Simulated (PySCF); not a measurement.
Isomers of C7H6N2, one conformer each; single-point electronic energies without zero-point terms and without any empirical dispersion term.

All values: wB97X-D/pcSseg-2 (PySCF, non-relativistic), each on one gas-phase PBE0-D3(BJ)/def2-TZVP geometry that isn't relaxed in the solvent. The solvent is an IEF-PCM continuum (van der Waals radii × 1.2). The model holds no explicit solvent molecules, cavitation or dispersion.

```json
{"isomer": "`N#Cc1ccc(N)cc1`", "relative energy, gas (kcal/mol)": "0.0", "dipole (D)": "6.84"}
{"isomer": "`c1ccn2cncc2c1`", "relative energy, gas (kcal/mol)": "6.6", "dipole (D)": "3.54"}
```

Problem. How do the relative energies look in chloroform (ε = 4.711)?

Solution. 
```
          isomer  relative energy, solvent (kcal/mol)  E(solvent) − E(gas) (kcal/mol)  dipole in solvent (D)
`N#Cc1ccc(N)cc1`                                  0.0                            -8.1                   8.56
 `c1ccn2cncc2c1`                                  9.3                            -5.4                   4.60
```

The order is unchanged. `N#Cc1ccc(N)cc1` gains most from the continuum, and it has the largest gas-phase dipole. The gains span 2.7 kcal/mol, the gas-phase energies 6.6 kcal/mol.

Cost: 4 timed runs behind this (wB97X-D/pcSseg-2 NMR shielding; inputs of 15 atoms) took 2.4 to 2.9 min of wall time each, on 2 threads of AMD EPYC or Intel Xeon at 2.5 GHz. The hosts were shared with other jobs, which can slow a run.
